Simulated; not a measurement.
A geometry relaxed with PBE0-D4/def2-TZVP, charge 0, multiplicity 2:

```xyz
4

Si     0.0003    -0.0011     0.3377
H     -0.0944     1.4134    -0.1078
H      1.2708    -0.6244    -0.1158
H     -1.1766    -0.7878    -0.1142
```

Q: Write the SMILES and the bond lengths and angles.

A: `[SiH3]`
Bonded distances (Å): Si1–H2 1.486, Si1–H3 1.486, Si1–H4 1.486. Angles (°): H2–Si1–H3 111.2, H2–Si1–H4 111.2, H3–Si1–H4 111.2.
